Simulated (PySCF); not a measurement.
Computed spin Hamiltonian

C6H10 (charge +1 and doublet state).
Structure used (GFN2-xTB), in Å, numbered top down from 1:
```
atom  x, y, z in Å
C1    -0.8082    1.2524    0.2217
C2    -0.4344   -0.2068    0.3226
C3    -1.4658   -1.1276   -0.2933
C4     1.0059   -0.5347   -0.0858
C5     2.2760    0.0610    0.4637
C6     1.8449    0.5669   -0.6596
H7    -0.9533    1.5552   -0.8155
H8    -1.7589    1.4261    0.7242
H9    -0.0514    1.8977    0.6634
H10   -0.3898   -0.4768    1.3993
H11   -2.4503   -0.9400    0.1319
H12   -1.5525   -0.9394   -1.3641
H13   -1.2161   -2.1755   -0.1482
H14    1.0980   -1.5815   -0.3722
H15    3.0145   -0.0851    1.2164
H16    1.8339    1.3169   -1.4158
```

The hyperfine couplings belong to this conformer and change with its torsions.

As a line formula: `CC(C)C1[CH][CH+]1` [radical] (charge +1).

Theory: UKS B3LYP, pcH-1 on C H, non-relativistic, mean-field spin-orbit, GIAO in PySCF 2.14.0. One conformer (not necessarily the lowest) at the GFN2-xTB geometry, without solvent, vibrations or thermal averaging. Couplings are sensitive to structure, and on GFN2-xTB geometries they can be far from those on DFT ones, by a factor of two or more for some ions and for spin on atoms past the first row. The SCF solution wasn't tested for stability.

```json
{
  "g1, g2, g3": "2.00239, 2.00358, 2.00452",
  "g_iso": "2.00349",
  "Form of g": "rhombic: the two nearest values differ by 44 % of g3 − g1",
  "⟨S²⟩": "0.7538 (exact 0.7500)",
  "HOMO–LUMO gap, α and β orbitals": "6.29, 2.97 eV"
}
```

Hyperfine couplings atom by atom, in 10⁻⁴ cm⁻¹; T1 to T3 are the principal values of the dipolar part (1 × 10⁻⁴ cm⁻¹ = 2.998 MHz):

```json
{"atom": "C1", "isotope": "13C", "a_iso": "-0.5", "T1": "-0.5", "T2": "-0.1", "T3": "0.5", "Mulliken spin population": "0.00"}
{"atom": "C2", "isotope": "13C", "a_iso": "10.6", "T1": "-6.1", "T2": "-5.7", "T3": "11.8", "Mulliken spin population": "0.12"}
{"atom": "C3", "isotope": "13C", "a_iso": "-0.6", "T1": "-0.6", "T2": "-0.1", "T3": "0.7", "Mulliken spin population": "0.00"}
{"atom": "C4", "isotope": "13C", "a_iso": "-6.7", "T1": "-8.8", "T2": "-7.3", "T3": "16.1", "Mulliken spin population": "0.14"}
{"atom": "C5", "isotope": "13C", "a_iso": "6.4", "T1": "-10.9", "T2": "-8.3", "T3": "19.2", "Mulliken spin population": "0.28"}
{"atom": "C6", "isotope": "13C", "a_iso": "5.1", "T1": "-10.8", "T2": "-7.8", "T3": "18.6", "Mulliken spin population": "0.25"}
{"atom": "H7", "isotope": "1H", "a_iso": "8.3", "T1": "-0.9", "T2": "-0.5", "T3": "1.4", "Mulliken spin population": "0.01"}
{"atom": "H8", "isotope": "1H", "a_iso": "4.0", "T1": "-0.9", "T2": "-0.4", "T3": "1.3", "Mulliken spin population": "0.00"}
{"atom": "H9", "isotope": "1H", "a_iso": "1.8", "T1": "-1.4", "T2": "0.0", "T3": "1.4", "Mulliken spin population": "0.00"}
{"atom": "H10", "isotope": "1H", "a_iso": "71.6", "T1": "-3.3", "T2": "-1.3", "T3": "4.6", "Mulliken spin population": "0.09"}
{"atom": "H11", "isotope": "1H", "a_iso": "6.9", "T1": "-0.8", "T2": "-0.7", "T3": "1.5", "Mulliken spin population": "0.01"}
{"atom": "H12", "isotope": "1H", "a_iso": "11.7", "T1": "-0.7", "T2": "-0.5", "T3": "1.2", "Mulliken spin population": "0.02"}
{"atom": "H13", "isotope": "1H", "a_iso": "-0.1", "T1": "-0.9", "T2": "-0.4", "T3": "1.2", "Mulliken spin population": "0.00"}
{"atom": "H14", "isotope": "1H", "a_iso": "66.8", "T1": "-3.9", "T2": "-3.6", "T3": "7.5", "Mulliken spin population": "0.08"}
{"atom": "H15", "isotope": "1H", "a_iso": "3.5", "T1": "-4.5", "T2": "-1.4", "T3": "6.0", "Mulliken spin population": "0.00"}
{"atom": "H16", "isotope": "1H", "a_iso": "5.3", "T1": "-4.5", "T2": "-1.3", "T3": "5.8", "Mulliken spin population": "0.00"}
```

The Mulliken spin populations are largest on C5 (+0.28), C6 (+0.25), C4 (+0.14) and C2 (+0.12).

The SMILES `CC(C)C1[CH][CH+]1` draws the unpaired electron on C5, whose computed spin population is only +0.28.

Axes: g2 points within 13° of the C4–C5 bond.

Under fast tumbling the dipolar parts average out, and these isotropic splittings remain: 1 × 1H (H10, I = 1/2, 2 lines) with 7.66 mT, 1 × 1H (H14, I = 1/2, 2 lines) with 7.14 mT, 6 × 1H (H7 (×6), I = 1/2, 7 lines) with 0.58 mT and 2 × 1H (H15/H16, I = 1/2, 3 lines) with 0.47 mT.

Means are taken over nuclei equivalent by connectivity, which assumes that they swap fast. The six 1H nuclei of mean +16.3 MHz run from -0.4 to 35.1 MHz in the frozen geometry. The 1H value of +13.2 MHz is a mean of couplings from 10.6 to 15.8 MHz in this one geometry, not an average over conformers.

The 13C coupling of C2 (31.8 MHz) shows only in satellite lines or after enrichment, since that isotope makes up about 1.07 % of natural carbon.

β density exceeds α density at some nuclei, such as C4 (-0.0178) and C1/C3 (-0.0014), spin density in bohr⁻³. In a single determinant that takes different orbitals for the two spins, that is spin polarisation.

Timing: the PySCF run behind this (16 atoms in its input) took 45 s (wall time) on one thread of Arm Neoverse V2, with a peak memory of 0.93 GiB. The host was shared with other jobs, which can slow a run.
